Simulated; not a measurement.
# Structure relaxation of GePt3

Level of theory: DFT r2SCAN, scalar-relativistic, plane waves, PAW. Cutoff 500 eV, Γ-centred k mesh, Gaussian smearing, no spin polarisation in the final step.

GePt3 was placed on the BiF3 (D0_3) structure type (Fm-3m, No. 225), with Ge in place of Bi, Pt in place of F, at a guessed volume.

```xyz
4
Lattice="0.0000 3.1991 3.1991 3.1991 0.0000 3.1991 3.1991 3.1991 0.0000" Properties=species:S:1:pos:R:3 pbc="T T T"
Ge    0.0000    0.0000    0.0000
Pt    3.1991    3.1991    3.1991
Pt    1.5995    1.5995    1.5995
Pt    4.7986    4.7986    4.7986
```

Steps on the 6×6×6 mesh (4 atoms). 5 of 5 steps are shown, and the free energy counts from the last. Trial steps that were taken back and renewals of the plane-wave basis can be among the rows.

```tsv
step	ΔF (meV/atom)	V (Å³/atom)	P (GPa)
1	33.4	16.37	-10.88
2	104.7	14.05	26.68
3	1.0	15.62	-2.39
4	-0.4	15.45	-0.02
5	0.0	15.45	-0.04
```

A final relaxation ran on a 12×12×12 mesh. The relaxed crystal, Fm-3m (No. 225):

Space group Fm-3m (No. 225). a = 6.271 Å, b = 6.271 Å, c = 6.271 Å, α = 90.00°, β = 90.00°, γ = 90.00°
```json
{"atom": "Ge", "site": "4a", "symmetry": "m-3m", "x": "0.0000", "y": "0.0000", "z": "0.0000"}
{"atom": "Pt", "site": "4b", "symmetry": "m-3m", "x": "0.5000", "y": "0.0000", "z": "0.0000"}
{"atom": "Pt", "site": "8c", "symmetry": "-43m", "x": "0.2500", "y": "0.7500", "z": "0.7500"}
```

```
Volume per atom          : 15.41 Å³
Density                  : 17.72 g/cm³
Energy over the elements : -0.05 eV/atom
Gap on the 12×12×12 mesh : 0 eV (a metal)
```

The zero of energy is the elements' standard structures at the same level; no fitted shifts are applied.

The final run used a 12×12×12 mesh on its 4-atom cell and 0.10 eV smearing. The k mesh leaves about 4 meV/atom of noise in metals. Spin–orbit coupling is left out.

A structure relaxed within its symmetry needn't be a true minimum.

Cost: 3 runs of about 4.2 core-minutes in all, on Arm Neoverse N1 (shared hosts).